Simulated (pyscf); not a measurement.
`[OH][Si]([F])([F])[F]` + `[F][C]([F])[F]` [doublet] → `[F][C]([F])([F])[O][Si]([F])([F])[F]` + `[H]` [doublet] (substitution at O; doublet surface; H–O broken, C–O formed). PySCF, gas phase, ωB97X-D3(BJ)/def2-SVP geometries. Energies in kcal/mol from the separated reactants.

```json
[
 {"level": "ωB97X-D3(BJ)/def2-TZVP", "barrier": "53.9", "reaction energy": "+10.6"},
 {"level": "B3LYP-D3(BJ)/def2-TZVP", "barrier": "(withheld)", "reaction energy": "(withheld)"},
 {"level": "PBE0-D3(BJ)/def2-TZVP", "barrier": "(withheld)", "reaction energy": "+11.3"},
 {"level": "M06-2X/def2-TZVP", "barrier": "51.9", "reaction energy": "+9.6"},
 {"level": "ωB97M-D3(BJ)/def2-TZVP", "barrier": "52.0", "reaction energy": "+10.7"},
 {"level": "HF/def2-TZVP", "barrier": "78.9", "reaction energy": "+11.7"}
]
```

Problem. Fill in the missing entries.

Solution. 
- B3LYP-D3(BJ)/def2-TZVP, barrier: 49.4
- B3LYP-D3(BJ)/def2-TZVP, reaction energy: +15.5
- PBE0-D3(BJ)/def2-TZVP, barrier: 48.9

The functionals in the table span 5.0 kcal/mol in this barrier, from PBE0-D3(BJ) to ωB97X-D3(BJ). This is the saddle that the search found; another between the same sides may lie lower. The angle at the attacked O is 155°.
